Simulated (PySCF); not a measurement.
Donors bound to Zr(OH)4. All species are isolated molecules in the gas phase. One relaxed conformer stands for each flexible species; it need not be the lowest. Strings in code marks are SMILES.

The HOMO–LUMO gap from two functionals at the same geometries (PBE-D3(BJ)/def2-SVP), both in PySCF: PBE-D3(BJ)/def2-TZVP and TPSSh-D3(BJ)/def2-TZVP. 

```csv
species,PBE-D3(BJ)/def2-TZVP (eV),TPSSh-D3(BJ)/def2-TZVP (eV)
free base CH3OH (`OC`),6.34,7.75
adduct with O(CH3)2 ([Zr(OH)4(O(CH3)2)]),5.77,6.99
adduct with pyridine,3.93,5.14
```

Over these rows, drawn at random from the members with no instability flagged (it was tested for open shells, ions and some series alone), PBE minus TPSSh-D3(BJ): mean -1.28 eV, from -1.41 eV to -1.22 eV.
